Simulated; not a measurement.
in.yaml

```yaml
crystal:
  periodic: [false, false, false]
  atoms:
    - {symbol: P, position_ang: [0.000000, 0.000000, 0.000000]}
    - {symbol: H, position_ang: [0.000000, 0.000000, 1.986000]}
basis:
  gaussian: {orbitals: "6-31G*"}
magnetization: {spin_polarized: false}
hamiltonian: {xc: {name: PBE0}}
correlation: {method: ccsd_t, electrons: outside_noble_gas}
```

```sh
$ dft run in.yaml --threads 1 --pin off --events-out ev --progress --plain --max-ram 2393MiB
```

(1) Roughly how long does this take on 1 thread of Intel Xeon, shared host, and how much host memory?

```
197 factors; integrals over basis functions are off by at most 5.4e-4 eV
mean field evaluation 1: about -9295.7583 eV, gradient 2.9e0 eV
mean field evaluation 2: about -9295.7570 eV, gradient 2.9e0 eV
mean field evaluation 4: about -9295.7857 eV, gradient 5.3e-1 eV
mean field evaluation 8: about -9295.7870 eV, gradient 9.2e-4 eV
mean field evaluation 16: about -9295.7875 eV, gradient 4.6e-2 eV
mean field evaluation 32: about -9295.7870 eV, gradient 1.0e-6 eV
mean field -9295.78702694 eV, -341.6138723292 hartree, gradient 1.0e-6 eV, S^2 0.000000; 3 other end points of the search recorded, 0 dependent functions left out; unrestricted orbitals would lower it
unrestricted determinant -9284.09801040 eV, -341.1843088946 hartree, S^2 1.2719
5 core orbitals not correlated: weight in the atoms' cores, before any rotation towards them, 1.000 or more for the frozen orbitals, at most 0.000 for the correlated occupied ones
reference -9282.38375501 eV, -341.1213111708 hartree; 3, 3 occupied and 13, 13 virtual orbitals, 197 factors
second order -2.50248211 eV of doubles, -0.08178701 eV of singles
cycle   1  -3.06225324 eV  change   -4.8e-1 eV  update   7.7e-2
cycle   2  -3.35916698 eV  change   -3.0e-1 eV  update   4.1e-2
cycle   3  -3.39829303 eV  change   -3.9e-2 eV  update   2.3e-2
cycle   4  -3.43106885 eV  change   -3.3e-2 eV  update   2.0e-2
cycle   5  -3.50334138 eV  change   -7.2e-2 eV  update   1.5e-2
cycle   6  -3.51481402 eV  change   -1.1e-2 eV  update   4.3e-3
cycle   7  -3.52116359 eV  change   -6.3e-3 eV  update   1.2e-3
cycle   8  -3.52004469 eV  change    1.1e-3 eV  update   3.0e-4
cycle   9  -3.51995650 eV  change    8.8e-5 eV  update   8.5e-5
cycle  10  -3.52006366 eV  change   -1.1e-4 eV  update   2.8e-5
cycle  11  -3.52002566 eV  change    3.8e-5 eV  update   8.0e-6
cycle  12  -3.52003339 eV  change   -7.7e-6 eV  update   2.6e-6
cycle  13  -3.52002995 eV  change    3.4e-6 eV  update   6.1e-7
perturbative correction -0.19733221 eV, -0.0072518248 hartree
Total energy: -9286.10111717 eV, -341.2579217104 hartree
```

## Answers

(1) 0.48 s wall and 0.09 GiB.
